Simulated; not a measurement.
## Strength of the C–O bond: C2H6O2 → C2H5O + OH

Species: C2H6O2 `COCO`, singlet; C2H5O (methoxymethyl) `[CH2]OC`, doublet; OH, doublet. 

Shapes, held fixed at every level: PBE0-D4/def2-TZVP. Flexible molecules stand in one conformer, not always the lowest. Programs: an electronic-structure code. Electronic energies: no zero-point or thermal term.

```
               level                    kind  ΔE (kJ/mol)  less CCSD(T)/CBS estimate core time (sum over the molecules)
   PBE-D4/def2-TZVPP                     GGA       +432.1                       -2.5                               11 s
 B3LYP-D4/def2-TZVPP           global hybrid       +408.3                      -26.3                               14 s
  wB97M-V/def2-TZVPP  range-separated hybrid       +430.2                       -4.4                               41 s
  wB97X-V/def2-TZVPP  range-separated hybrid       +428.0                       -6.6                               31 s
      MP2/def2-TZVPP     perturbation theory       +455.7                      +21.1                                  –
     CCSD/def2-TZVPP   coupled cluster or CI       +411.1                      -23.5                                  –
CCSD(T)/CBS estimate   coupled cluster or CI       +434.6                        0.0                            5.2 min
```

The highest level, CCSD(T)/CBS estimate, gives ΔE = +434.6 kJ/mol; the levels span +408.3 to +455.7. The column of differences is taken from that level and isn't an error. No measured value is set beside it here. Open shells run unrestricted unless RO is named. The CBS estimate extrapolates MP2 from def2-TZVPP and def2-QZVPP and adds CCSD(T) − MP2 in the triple-zeta set, cores frozen. Core time is wall time times threads, on shared x86 and Arm servers, and rough.

Cost: 17 of the runs behind this (inputs of 2 to 10 atoms) took 0.36 s to 1.7 min of wall time each (median 3.2 s), on 2 threads of AMD EPYC 7R13 (where recorded), plus one NVIDIA H100 GPU for one of the runs. For example: PBE-D4/def2-TZVPP single point (3 runs, 2 to 10 atoms), 0.61 to 2.6 s each on 2 threads; PBE0-D4/def2-TZVP vibrational analysis (2 runs, 2 to 8 atoms), 2.7 to 73 s each on 2 threads. Each time covers all that its run computed. Some hosts and some GPUs were shared, and the program was a development build.
